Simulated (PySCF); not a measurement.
Constitutional and geometric isomers with formula C4H6. Gas-phase values, no solvent. Strings in code marks are SMILES.

The vertical ionisation energy (Delta-SCF) from two functionals at the same geometries (CAM-B3LYP-D3(BJ)/def2-TZVP), both in PySCF: PBE-D3(BJ)/def2-TZVP and TPSSh-D3(BJ)/def2-TZVP. Delta-SCF ions had no search for a lower state. 

| species | TPSSh-D3(BJ)/def2-TZVP (eV) |
|---|---|
| `CCC#C` | 9.98 |
| `C1[C@H]2C[C@@H]12` | 9.19 |
| `C=C1CC1` | 9.60 |

Problem. What does PBE-D3(BJ)/def2-TZVP give for each?

Solution. 
- `CCC#C`: 9.96
- `C1[C@H]2C[C@@H]12`: 9.23
- `C=C1CC1`: 9.71
Over these rows, drawn at random from the members with no instability flagged (it was tested for open shells, ions and some series alone), PBE minus TPSSh-D3(BJ): mean +0.04 eV, from -0.01 eV to +0.11 eV.
